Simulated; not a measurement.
Job for the program: R-wB97M-V/def2-TZVPPD on PH3 (SMILES P) with ghost functions, monomers drawn apart or pushed together. Files ending in .json are basis or fitting sets from the Basis Set Exchange.

Input:
```yaml
crystal:
  periodic: [false, false, false]
  atoms:
    - {symbol: P, position_ang: [-0.02368630, 0.12211135, -0.47461598]}
    - {symbol: H, position_ang: [1.38807192, -0.00196129, -0.46009729]}
    - {symbol: H, position_ang: [-0.23775009, -1.26422134, -0.27260405]}
    - {symbol: H, position_ang: [-0.11148580, 0.02546532, -1.88833417]}
basis:
  gaussian:
    orbitals: def2-TZVPPD.json
    ghost_atoms:
      - {symbol: As, position_ang: [0.24362915, 0.43313628, 3.69225716]}
      - {symbol: H, position_ang: [0.34244935, 0.55943148, 5.21084032]}
      - {symbol: H, position_ang: [-1.26613363, 0.63337887, 3.70862091]}
      - {symbol: H, position_ang: [0.50127913, 1.92021519, 3.48685532]}
hamiltonian:
  xc: {name: wB97M-V}
scf: {lower_state_search: off}
```

The head of its log:

```
Functional definition: wB97M-V
[...]
these checks for a lower state are left out or cut short: stability, starts, cluster_reference, orbital_swaps, neighbouring_geometries, increment
integrals: 0.15 GiB planned
1057 factors; their error is unknown
integrals: 0.18 GiB planned
286 factors; integrals over basis functions are off by at most 4.1e-5 eV
mean field: 1.04 GiB planned
mean field evaluation 1: about -9336.4484 eV, gradient 7.1e0 eV
mean field evaluation 2: about -9336.6302 eV, gradient 3.4e0 eV
```

Question: Give the final energy of this run.

Answer: -343.1160 hartree.
